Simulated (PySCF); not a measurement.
Gas-phase reaction: ethylsilane + 4 C3H4 (propyne) = (CH3)2Si + 3 C4H6 (cyclic)

Computed with PySCF (xtb for GFN2) and rigid-rotor harmonic-oscillator thermochemistry at 1 bar. † marks an energy on the PBE0/def2-TZVP geometry and frequencies; other levels use their own. 6-31G* has spherical d functions here. All species are closed-shell singlets. (CH3)2Si: computed as isolated molecules; such fragments, hydroxides, amides, oligomers or adducts are transient or little studied in the gas.

HF/6-31G* gives ΔH°(298 K) = -48 kJ.

Problem. What do GFN2-xTB, ωB97M-V/def2-TZVP†, r2SCAN/def2-TZVP† give?

Solution. GFN2-xTB: -109 kJ; ωB97M-V/def2-TZVP†: -107 kJ; r2SCAN/def2-TZVP†: -98 kJ. For scale, ΔH°(298 K) is -48 kJ at this level, -107 kJ at ωB97M-V/def2-TZVP†, and runs from -231 to 8 kJ over the 20 levels computed († marks an energy on the PBE0/def2-TZVP geometry).
